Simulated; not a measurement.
Mulliken charges of C3H5ClO (`C/C(Cl)=C\O`) from PBE/def2-TZVPP (PBE0-D4/def2-TZVP geometry).

```csv
atom,x (Å),y (Å),z (Å),charge (e)
C1,-0.914,0.483,0.635,-0.234
C2,-0.081,0.265,-0.576,0.043
Cl3,-0.592,1.151,-1.978,-0.131
C4,0.989,-0.518,-0.692,0.012
O5,1.539,-1.281,0.279,-0.246
H6,-1.953,0.197,0.449,0.109
H7,-0.562,-0.099,1.491,0.045
H8,-0.909,1.536,0.927,0.109
H9,1.526,-0.604,-1.628,0.099
H10,1.041,-1.181,1.096,0.194
```

Q: By hand: the dipole of these point charges (1 e Å = 4.8032 D).

A: Σ q r = (-0.063, -0.048, 0.277) e Å, of length 0.288 e Å = 1.38 D.

Q: How does the dipole of the full density compare? (Estimate.)

A: Computed: (-0.105, -0.067, 0.422) e Å, 2.11 D; the point charges give 0.65 times that, at 1° from its direction.

Point charges leave out the atoms' own dipoles, such as those of lone pairs, and Mulliken's split depends on the basis, so the two needn't agree.

Wall times of runs on this molecule (10 atoms): PBE0-D4/def2-TZVPP single point, 2.3 s; PBE0-D4/def2-TZVP relaxation, 18 s; PBE0-D4/def2-TZVP vibrational analysis, 2 min. They ran on 4 threads of Intel Xeon Platinum 8259CL. The hosts were shared, so the times are rough. The program was a development build.
